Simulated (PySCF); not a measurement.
**Static response to an electric field**

Compound: cyclobutanecarbaldehyde, C5H8O.
Numbering: `[O:1]=[CH:2][CH:3]1[CH2:4][CH2:5][CH2:6]1` (hydrogens: H7 on C2; H8 on C3; H9, H10 on C4; H11, H12 on C5; H13, H14 on C6)

Structure used (GFN2-xTB, normal-mode sample at 600 K), in Å, numbered top down from 1:
```
atom  x, y, z in Å
O1     2.9438    0.1962    0.1273
C2     1.8442    0.2172   -0.3420
C3     0.6436   -0.2714    0.3658
C4    -0.2951    0.8900    0.4443
C5    -1.5439   -0.0786    0.1201
C6    -0.3989   -0.9434   -0.5405
H7     1.7434    0.5577   -1.4212
H8     0.7607   -0.9504    1.2898
H9    -0.0857    1.6513   -0.4048
H10   -0.3285    1.5285    1.3939
H11   -2.2033   -0.4149    0.9826
H12   -2.3518    0.2475   -0.5258
H13   -0.2530   -2.0024   -0.3698
H14   -0.2952   -0.7888   -1.6722
```

Level: PBE0/def2-SVPD (PySCF), static field, nuclei fixed, core orbitals frozen in the response. The polarisability tensor in these axes (au):

```
x   75.15  1.50  0.41
y    1.50 57.08  0.51
z    0.41  0.51 58.68
```

Problem. Give the principal values, the mean and the anisotropy Δα = √{½[(α1 − α2)² + (α2 − α3)² + (α1 − α3)²]}.

Solution. Principal values 56.83, 58.78 and 75.29 au; mean 63.63 au = 9.43 Å³ = 10.49 × 10⁻⁴⁰ C²·m²/J; Δα = 17.56 au (28 % of the mean).

Problem. What is the dipole moment, and where does it point?

Solution. (-3.16, -0.23, -0.66) D, 3.24 D in size, pointing from the negative to the positive side. Measured along this direction, the outermost atoms are O1 at the negative end and H12 at the positive end.

Problem. In a dilute gas of rigid molecules at 250 K, how does the orientational term μ²/3kT compare with the electronic polarisability?

Solution. In Gaussian units μ²/3kT = 101.18 Å³ against 9.43 Å³, a ratio of 10.73; the Debye molar polarisation (4π/3)N_A(α + μ²/3kT) is 279.0 cm³/mol, leaving out the vibrational part.

Problem. Find the Langevin capture rate constant for H3O+ (19.018 u) meeting this molecule (84.058 u), k = 2.342 × 10⁻⁹ cm³/s × √(α in Å³ / reduced mass in u).

Solution. The reduced mass is 15.51 u, so k = 1.83 × 10⁻⁹ cm³/s. The formula leaves out the permanent dipole, which adds to the capture rate.

Problem. Rayleigh depolarisation ratio (linearly polarised light, static tensor)?

Solution. ρ = 3Δα²/(45ᾱ² + 4Δα²) = 924.8/(182222 + 1233.1) = 0.00504.

The geometry is no minimum: it is one classical normal-mode sample at 600 K about the GFN2-xTB minimum, 1.14 eV above it at that level.

Time and hardware: the TDDFT PBE0/def2-SVPD run behind this (14 atoms in its input) took 17 s on one thread (processor not recorded).
